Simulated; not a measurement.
**Scan of HAlC, triplet**

Starting geometry (PBE0/def2-TZVP stationary point for this spin, not checked as a minimum):

```xyz
3

Al    0.0000    0.0000    0.1051
C     0.0000    0.0000   -1.8111
H     0.0000    0.0000    1.7060
```

From there the angle named below is changed in its plane at fixed bond lengths, both arms turning rigidly about the middle atom; atoms are numbered as listed. Energies are in kJ/mol, counted from the starting geometry at the same level.

Basis 6-31G. Correlated methods freeze the noble-gas cores. Prefix R: restricted or restricted open-shell reference; prefix U: unrestricted. Active spaces: valence = (8e, 9o) chosen from the atoms' valence shells.

Unrestricted rows (U) aren't spin-pure: their determinants' ⟨S²⟩ exceeds S(S+1) by up to 0.85, so they mix in states of higher spin, at the starting point too. Coupled cluster chose its determinant by trial CCSD, here up to 0.63 eV above the lowest Hartree–Fock solution of its kind, and MP2 stands on that determinant too. Runs in a small pair space aren't shown, since their orbitals change along the scan. A value is left out where its run failed or describes another state than the reference as far as symmetry and spin tell, or, spin-broken singlets apart, can't be checked.

Full CI is exact within this basis and frozen core; it isn't the basis-set limit. The frozen core follows each run's orbitals, which can shift R against U totals by a few meV.

| angle C2-Al1-H3 (°) | full CI | unpaired electrons (full CI) | error UMP2 | error RCCSD | error BCCD(T) | error RCCSDT(Q) | error RCCSDTQ | error CASSCF (valence space) |
| --- | --- | --- | --- | --- | --- | --- | --- | --- |
| 72.6 | 10.6 | 2.32 | – | 3.5 | 0.7* | 0.2 | 0.1 | 4.6 |
| 90.6 | -11.7 | 2.52 | -0.9 | 2.4 | 0.8 | 0.2 | 0.1 | -2.2 |
| 103.5 | -29.2 | 2.56 | -6.7 | 1.1 | 0.3 | 0.1 | 0.1 | -4.2 |
| 121.9 | -41.4 | 2.51 | -5.3 | 0.6 | 0.1 | 0.1 | 0.1 | -4.5 |
| 143.6 | -34.9 | 2.37 | 4.4 | 1.8 | 0.2 | 0.0 | 0.0 | -4.4 |
| 160.6 | -17.9 | 2.25 | 17.1 | 2.7 | 0.7 | -0.1 | 0.0 | -4.2 |
| 180.0 | 0.0 | 2.12 | 0.0 | 0.0 | 0.0 | 0.0 | 0.0 | 0.0 |

An asterisk marks runs whose energy the program itself flagged as in doubt.

Unpaired electrons are Σ n²(2−n)² over natural occupations. Errors are those of relative energies. In total energy the starting point itself misses full CI by: UMP2 97.0, RCCSD 21.1, BCCD(T) 7.6, RCCSDT(Q) 0.1, RCCSDTQ 0.1, CASSCF (valence space) 93.3 kJ/mol.

Spread of the error over the points with a reference, to 180.0 ° (largest less smallest): RCCSDTQ 0.1, RCCSDT(Q) 0.3, BCCD(T) 0.8, RCCSD 3.5, CASSCF (valence space) 9.1, UMP2 23.8 (6 of 7 points) kJ/mol.

Run times: 161 timed runs behind this (inputs of 3 atoms) needed 0.15 to 36 s of wall time each (median 1.1 s), on one thread of AMD EPYC 9R45. Among them: PBE/6-31G (7 runs), 0.51 to 0.84 s each; PBE0/6-31G (7 runs), 0.45 to 0.75 s each; CCSD(T)/6-31G (14 runs), 0.87 to 1.4 s each; BCCD(T)/6-31G (7 runs), 0.9 to 1.3 s each; CCSDT(Q)/6-31G (14 runs), 2.6 to 3 s each; CCSDTQ/6-31G (14 runs), 18 to 36 s each. Launch command: `dft run in.yaml --threads 1 --pin off --events-out ev --progress --plain --max-ram 2393MiB`. This isn't a like-for-like benchmark. The hosts were shared, so the times are rough. The program was a development build.
